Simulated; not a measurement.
# C4H8O: levels of theory, part 3 of 3

The task, for C4H8O: compare levels of theory; the runs are relaxing the atoms and harmonic vibrations.

DFT B3LYP+D3(BJ), Gaussian basis def2-TZVP, and further levels as typed in the inputs. Earlier steps stand in the parts before.

## (8) The output, continued: c-vib

The log, continued, shortened:

```text
[...]
mean field -6318.58421511 eV, -232.2036870150 hartree, gradient 2.2e-6 eV, S^2 0.755750; 0 other end points of the search recorded, 0 dependent functions left out
[...]
reference -6318.58445956 eV, -232.2036959983 hartree; 20, 19 occupied and 183, 184 virtual orbitals, 1223 factors
[...]
1223 factors; their error is unknown
[...]
reference -6318.58457031 eV, -232.2037000683 hartree; 20, 19 occupied and 183, 184 virtual orbitals, 1223 factors
[...]
1223 factors; their error is unknown
mean field -6318.58434793 eV, -232.2036918960 hartree, gradient 2.2e-6 eV, S^2 0.755746; 0 other end points of the search recorded, 0 dependent functions left out
[...]
reference -6318.58459238 eV, -232.2037008796 hartree; 20, 19 occupied and 183, 184 virtual orbitals, 1223 factors
```

## (9) More of the same log: c-vib

The log, continued, shortened:

```text
[...]
1223 factors; their error is unknown
mean field -6318.58437649 eV, -232.2036929456 hartree, gradient 2.2e-6 eV, S^2 0.755746; 0 other end points of the search recorded, 0 dependent functions left out
[...]
reference -6318.58462097 eV, -232.2037019302 hartree; 20, 19 occupied and 183, 184 virtual orbitals, 1223 factors
[...]
1223 factors; their error is unknown
[...]
Atom 12 at     0.297972     1.894784     0.781527 Å, force     0.000160    -0.000008     0.000078 eV/Å
Dipole moment:    -0.277107     0.317054    -0.268119 e Å
Vibrations: 65.56 212.35 242.94 269.82 304.93 373.08 447.98 486.08 824.19 864.23 904.78 946.47 1008.44 1038.33 1090.94 1192.89 1233.05 1344.60 1378.09 1405.49 1426.72 1447.05 1475.19 1500.80 1825.75 2900.78 2995.88 3021.01 3037.50 3091.53 3100.68 3138.34 3144.49 cm⁻¹, zero-point energy 2.959501 eV
```

Wall time 3.5 min (4 threads of Intel Xeon Platinum 8488C (Sapphire Rapids), shared host); peak memory 0.59 GiB.

Harmonic frequencies from the force constants, with rigid motions projected out (i: imaginary):

| mode | cm⁻¹ |
| --- | --- |
| 1 | 66 |
| 2 | 212 |
| 3 | 243 |
| 4 | 270 |
| 5 | 305 |
| 6 | 373 |
| 7 | 448 |
| 8 | 486 |
| 9 | 824 |
| 10 | 864 |
| 11 | 905 |
| 12 | 947 |
| 13 | 1009 |
| 14 | 1039 |
| 15 | 1091 |
| 16 | 1193 |
| 17 | 1233 |
| 18 | 1345 |
| 19 | 1378 |
| 20 | 1406 |
| 21 | 1427 |
| 22 | 1447 |
| 23 | 1475 |
| 24 | 1501 |
| 25 | 1826 |
| 26 | 2901 |
| 27 | 2996 |
| 28 | 3021 |
| 29 | 3038 |
| 30 | 3092 |
| 31 | 3101 |
| 32 | 3139 |
| 33 | 3145 |

## (10) Relaxing the atoms: wB97X-V, Gaussian basis def2-TZVP, charge +0

It takes the final geometry of step 2.

The input, input.yaml:

```yaml
relax:
  f_tol: 0.001
  max_steps: 200
crystal:
  periodic: [false, false, false]
  atoms:
    - { symbol: O, position_ang: [-1.02474971, -2.08790465, -0.42753344] }
    - { symbol: C, position_ang: [-1.14516776, -0.89466514, -0.52282086] }
    - { symbol: C, position_ang: [-0.02946441, 0.11354818, -0.37610277] }
    - { symbol: C, position_ang: [1.31815766, -0.54184356, -0.10809134] }
    - { symbol: C, position_ang: [-0.41864691, 1.14059325, 0.69717353] }
    - { symbol: H, position_ang: [-2.14251164, -0.44584993, -0.72798868] }
    - { symbol: H, position_ang: [0.00126401, 0.64299071, -1.33922028] }
    - { symbol: H, position_ang: [1.30289136, -1.07758958, 0.8421968] }
    - { symbol: H, position_ang: [1.5681938, -1.26320924, -0.88551459] }
    - { symbol: H, position_ang: [2.10632643, 0.21125588, -0.06453183] }
    - { symbol: H, position_ang: [-0.45400804, 0.67204102, 1.6829181] }
    - { symbol: H, position_ang: [-1.39630933, 1.58333368, 0.49621403] }
    - { symbol: H, position_ang: [0.31402553, 1.94730036, 0.73330132] }
basis:
  gaussian: { orbitals: def2-TZVP }
hamiltonian:
  xc: { name: wB97X-V }
```

Run with:

```bash
$ dft run input.yaml --threads 4 --pin off --max-ram 12288MiB --backend cpu --events-out ev --progress --plain --runs-dir out
```

What it wrote, shortened:

```text
Warning: RAYON_NUM_THREADS=4 ignored (pool sized by the plan → 4); use --threads N
[...]
Functional definition: wB97X-V
[...]
      + integral(e_c_pw_opposite_spin*poly(b97_u_opposite, cos0, cos1)) + vv10(b, c)
1223 factors; their error is unknown
378 factors; integrals over basis functions are off by at most 6.1e-7 eV
[...]
Atom 8 at     1.565670    -1.264942    -0.887111 Å, force     0.000082    -0.000165     0.000036 eV/Å
Atom 9 at     2.107539     0.210488    -0.059342 Å, force    -0.000309     0.000150    -0.000083 eV/Å
Atom 10 at    -0.455734     0.667214     1.680599 Å, force     0.000078     0.000048     0.000046 eV/Å
Atom 11 at    -1.395818     1.588194     0.492616 Å, force    -0.000047     0.000013     0.000005 eV/Å
Atom 12 at     0.318834     1.948327     0.736513 Å, force     0.000056     0.000013     0.000061 eV/Å
Dipole moment:     0.057999     0.581526    -0.013662 e Å
```

Wall time 70 s (4 threads of Intel Xeon Platinum 8488C (Sapphire Rapids), shared host); peak memory 0.69 GiB.

Relaxation path:

| step | E - E(step 1) (eV) | largest force component (eV/Å) |
| --- | --- | --- |
| 1 | 0.0000 | 0.0991 |
| 2 | -0.0012 | 0.0431 |
| 3 | -0.0009 | 0.1224 |
| 4 | -0.0014 | 0.0173 |
| 5 | -0.0014 | 0.0053 |
| 6 | -0.0014 | 0.0040 |
| 7 | -0.0014 | 0.0056 |
| 8 | -0.0014 | 0.0015 |
| 9 | -0.0014 | 0.0011 |
| 10 | -0.0014 | 0.0016 |
| 11 | -0.0014 | 0.0003 |

Step 1 is the start. Step 3 was tried and not accepted.

Before: Bond lengths: O1–C2 1.203 Å, C2–C3 1.511 Å, C3–C4 1.522 Å, C3–C5 1.536 Å, C2–H6 1.113 Å, C3–H7 1.099 Å, C4–H8 1.091 Å, C4–H9 1.090 Å, C4–H10 1.091 Å, C5–H11 1.092 Å, C5–H12 1.092 Å, C5–H13 1.090 Å. Angles (14 of 21 angles, heavy atoms first): O1–C2–C3 125.5°, C2–C3–C4 112.6°, C2–C3–C5 109.1°, C4–C3–C5 112.9°, O1–C2–H6 120.3°, C3–C2–H6 114.2°, C2–C3–H7 104.9°, C4–C3–H7 109.7°, C5–C3–H7 107.3°, C3–C4–H8 110.6°, C3–C4–H9 111.3°, C3–C4–H10 110.4°, C3–C5–H11 110.6°, C3–C5–H12 111.7°.

After: Bond lengths: O1–C2 1.203 Å, C2–C3 1.512 Å, C3–C4 1.522 Å, C3–C5 1.534 Å, C2–H6 1.114 Å, C3–H7 1.101 Å, C4–H8 1.094 Å, C4–H9 1.092 Å, C4–H10 1.094 Å, C5–H11 1.095 Å, C5–H12 1.095 Å, C5–H13 1.093 Å. Angles (14 of 21 angles, heavy atoms first): O1–C2–C3 125.2°, C2–C3–C4 112.1°, C2–C3–C5 109.0°, C4–C3–C5 112.8°, O1–C2–H6 120.2°, C3–C2–H6 114.6°, C2–C3–H7 105.1°, C4–C3–H7 109.8°, C5–C3–H7 107.7°, C3–C4–H8 110.5°, C3–C4–H9 111.2°, C3–C4–H10 110.4°, C3–C5–H11 110.6°, C3–C5–H12 111.7°.

## (11) Harmonic vibrations

It takes the final geometry of step 10.

The input, input.yaml:

```yaml
crystal:
  periodic: [false, false, false]
  atoms:
    - { symbol: O, position_ang: [-1.01117982, -2.0862861, -0.43265575] }
    - { symbol: C, position_ang: [-1.14361609, -0.89364515, -0.5208968] }
    - { symbol: C, position_ang: [-0.02900894, 0.11895797, -0.38054238] }
    - { symbol: C, position_ang: [1.31520843, -0.54183789, -0.1078827] }
    - { symbol: C, position_ang: [-0.41716949, 1.14149901, 0.69457492] }
    - { symbol: H, position_ang: [-2.14880257, -0.45396566, -0.71305738] }
    - { symbol: H, position_ang: [0.00282014, 0.64594285, -1.34682446] }
    - { symbol: H, position_ang: [1.29125818, -1.07994541, 0.84400931] }
    - { symbol: H, position_ang: [1.56567026, -1.26494173, -0.88711104] }
    - { symbol: H, position_ang: [2.10753921, 0.21048813, -0.05934194] }
    - { symbol: H, position_ang: [-0.45573379, 0.66721383, 1.68059866] }
    - { symbol: H, position_ang: [-1.39581819, 1.5881941, 0.49261648] }
    - { symbol: H, position_ang: [0.31883367, 1.94832702, 0.73651307] }
basis:
  gaussian: { orbitals: def2-TZVP }
hamiltonian:
  xc: { name: wB97X-V }
phonons: {}
```

Run with:

```bash
$ dft run input.yaml --threads 4 --pin off --max-ram 12288MiB --backend cpu --events-out ev --progress --plain --runs-dir out
```

What it wrote, shortened:

```text
Warning: RAYON_NUM_THREADS=4 ignored (pool sized by the plan → 4); use --threads N
[...]
[... 1 set-up line as earlier in the session ...]
[...]
      + integral(e_c_pw_opposite_spin*poly(b97_u_opposite, cos0, cos1)) + vv10(b, c)
1223 factors; their error is unknown
378 factors; integrals over basis functions are off by at most 6.0e-7 eV
[...]
reference -6326.03926293 eV, -232.4776549694 hartree; 20, 20 occupied and 183, 183 virtual orbitals, 1223 factors
[...]
1223 factors; their error is unknown
378 factors; integrals over basis functions are off by at most 6.0e-7 eV
mean field -6326.03926457 eV, -232.4776550295 hartree, gradient 2.5e-6 eV, S^2 0.000000; 0 other end points of the search recorded, 0 dependent functions left out
[...]
reference -6326.03926262 eV, -232.4776549578 hartree; 20, 20 occupied and 183, 183 virtual orbitals, 1223 factors
[...]
1223 factors; their error is unknown
```

## (12) The log goes on: n-wb-vib

The log, continued, shortened:

```text
378 factors; integrals over basis functions are off by at most 6.0e-7 eV
[...]
mean field -6326.03926628 eV, -232.4776550924 hartree, gradient 2.6e-6 eV, S^2 0.000000; 0 other end points of the search recorded, 0 dependent functions left out
[...]
reference -6326.03926433 eV, -232.4776550207 hartree; 20, 20 occupied and 183, 183 virtual orbitals, 1223 factors
[...]
1223 factors; their error is unknown
[...]
reference -6326.03937707 eV, -232.4776591639 hartree; 20, 20 occupied and 183, 183 virtual orbitals, 1223 factors
[...]
1223 factors; their error is unknown
378 factors; integrals over basis functions are off by at most 6.0e-7 eV
mean field -6326.03937911 eV, -232.4776592387 hartree, gradient 2.5e-6 eV, S^2 0.000000; 0 other end points of the search recorded, 0 dependent functions left out
[...]
```

## (13) The log goes on: n-wb-vib

Output, continued, shortened:

```text
reference -6326.03937716 eV, -232.4776591670 hartree; 20, 20 occupied and 183, 183 virtual orbitals, 1223 factors
[...]
1223 factors; their error is unknown
378 factors; integrals over basis functions are off by at most 6.0e-7 eV
mean field -6326.03937798 eV, -232.4776591972 hartree, gradient 2.5e-6 eV, S^2 0.000000; 0 other end points of the search recorded, 0 dependent functions left out
[...]
Atom 12 at     0.318834     1.948327     0.736513 Å, force     0.000059     0.000020     0.000057 eV/Å
Dipole moment:     0.057999     0.581526    -0.013662 e Å
Vibrations: 94.91 203.75 233.27 275.08 343.36 399.26 645.96 814.41 921.51 939.65 953.47 985.61 1140.62 1173.51 1210.93 1320.23 1372.51 1412.19 1414.16 1437.30 1486.70 1491.85 1506.10 1511.24 1843.30 2903.43 3023.68 3052.38 3063.28 3123.08 3133.29 3136.55 3146.48 cm⁻¹, zero-point energy 3.081817 eV
```

Run time: 5.4 min. Hardware: 4 threads of Intel Xeon Platinum 8488C (Sapphire Rapids), shared host; peak memory 0.67 GiB.

Harmonic frequencies from the force constants, with rigid motions projected out (i: imaginary):

| mode | cm⁻¹ |
| --- | --- |
| 1 | 95 |
| 2 | 204 |
| 3 | 233 |
| 4 | 275 |
| 5 | 343 |
| 6 | 399 |
| 7 | 646 |
| 8 | 815 |
| 9 | 922 |
| 10 | 940 |
| 11 | 954 |
| 12 | 986 |
| 13 | 1141 |
| 14 | 1174 |
| 15 | 1211 |
| 16 | 1320 |
| 17 | 1373 |
| 18 | 1412 |
| 19 | 1414 |
| 20 | 1438 |
| 21 | 1487 |
| 22 | 1492 |
| 23 | 1506 |
| 24 | 1511 |
| 25 | 1844 |
| 26 | 2904 |
| 27 | 3024 |
| 28 | 3053 |
| 29 | 3064 |
| 30 | 3123 |
| 31 | 3134 |
| 32 | 3137 |
| 33 | 3147 |

## (14) Summary of results

This closing draws on all 3 parts.

```
step                                                level  energy above the lowest (eV)  charge  2S+1 typed  ⟨S²⟩  dipole (D)     time
   2               B3LYP+D3(BJ), Gaussian basis def2-TZVP                         0.000       0           1  0.00        2.79     31 s
   3               B3LYP+D3(BJ), Gaussian basis def2-TZVP                         0.000       0           1  0.00        2.79  2.2 min
   6  unrestricted B3LYP+D3(BJ), Gaussian basis def2-TZVP                         0.000       1           2  0.76         n/a     72 s
   7  unrestricted B3LYP+D3(BJ), Gaussian basis def2-TZVP                         0.000       1           2  0.76         n/a  3.5 min
  10                    wB97X-V, Gaussian basis def2-TZVP                         0.000       0           1  0.00        2.81     70 s
  11                    wB97X-V, Gaussian basis def2-TZVP                         0.000       0           1  0.00        2.81  5.4 min
```

Energies compare only among runs of one formula, size, charge, level and basis; each such set counts from its lowest member.

```
                      quantity            value
 harmonic frequencies (step 3)  95 to 3116 cm⁻¹
    zero-point energy (step 3)         3.056 eV
 harmonic frequencies (step 7)  66 to 3145 cm⁻¹
    zero-point energy (step 7)         2.960 eV
harmonic frequencies (step 11)  95 to 3147 cm⁻¹
   zero-point energy (step 11)         3.082 eV
```

What this shows: In step 3 all modes are real: a minimum. In step 7 all modes are real: a minimum. In step 11 all modes are real: a minimum.
